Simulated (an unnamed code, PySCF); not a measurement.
Wanted: the gas-phase enthalpy of formation of c1cn[nH]c1 at 298 K. Reaction (SMILES): c1cn[nH]c1 + 3 C (CH4) + 2 N (NH3) → C=C (C2H4) + C=N (CH3N) + CC (C2H6) + CN (CH5N) + NN (N2H4) [hydrazine]; bond separation energy.

Geometries: B3LYP-D3(BJ)/def2-TZVP minima from the unnamed code, one conformer each, not searched for the lowest. Correlated levels leave the core frozen unless marked. UHF or UKS for open shells. No spin-orbit coupling. No relativistic terms. CBS marks a two-point X^-3 extrapolation of the correlation energy; Hartree-Fock from the larger set. [CCSD(T)-MP2]/basis is that difference in the basis named. Thermal terms are rigid-rotor harmonic-oscillator values from B3LYP-D3(BJ) frequencies (unnamed code or PySCF) at 298.15 K and 1 atm. 1 Eh = 627.5095 kcal/mol. PBE is always shown; the other two functionals were drawn at random. The atomisation route leaves out scalar relativity and anharmonic zero-point terms, the atoms' spin-orbit terms, and in the frozen-core level the core correlation. Atomic data: G2/97 table in ASE.

Tabulated enthalpies of formation of the partners: C (CH4) -17.8 kcal/mol, ATcT 1.112; C=C (C2H4) 12.6 kcal/mol, ATcT 1.112; C=N (CH3N) 21.2 kcal/mol, ATcT 1.112; CC (C2H6) -20.0 kcal/mol, ATcT 1.112; CN (CH5N) -5.0 kcal/mol, ATcT 1.112; N (NH3) -10.9 kcal/mol, ATcT 1.112; NN (N2H4) 22.8 kcal/mol, ATcT 1.112. G2/97 and CRC values are older and not checked against later work.

```
level                                                       computed ΔH of the reaction (kcal/mol)  ΔHf by atomisation and measured atoms (kcal/mol)
----------------------------------------------------------  --------------------------------------  ------------------------------------------------
PBE/def2-TZVPD (unnamed code)                                                                       68.6                                              -2.4
PBE0-D4/def2-TZVPD (unnamed code + dftd4)                                                           67.4                                              25.0
wB97X-V/def2-TZVPD (unnamed code)                                                                   63.6                                              36.8
RI-MP2/CBS(cc-pVTZ,cc-pVQZ)+[CCSD(T)-MP2]/cc-pVTZ (unnamed code)                                    63.9                                              45.4
```

**Question.** Derive ΔHf from the reaction at each level, and compare how far the levels part by the two routes.

**Answer.** 
The partners sum to 106.8 kcal/mol (products minus other reactants), so ΔHf = (106.8 - ΔH):
- PBE/def2-TZVPD: 38.2; errors -4.7 by the reaction, -45.3 by atomisation
- PBE0-D4/def2-TZVPD: 39.4; errors -3.5 by the reaction, -17.9 by atomisation
- wB97X-V/def2-TZVPD: 43.2; errors +0.3 by the reaction, -6.1 by atomisation
- RI-MP2/CBS(cc-pVTZ,cc-pVQZ)+[CCSD(T)-MP2]/cc-pVTZ: 42.9; errors +0.0 by the reaction, +2.5 by atomisation
All levels span 5.0 kcal/mol by the reaction and 47.8 by atomisation; without PBE they span 3.8 and 20.4. The errors are against the measured 42.9 kcal/mol (CRC Handbook).
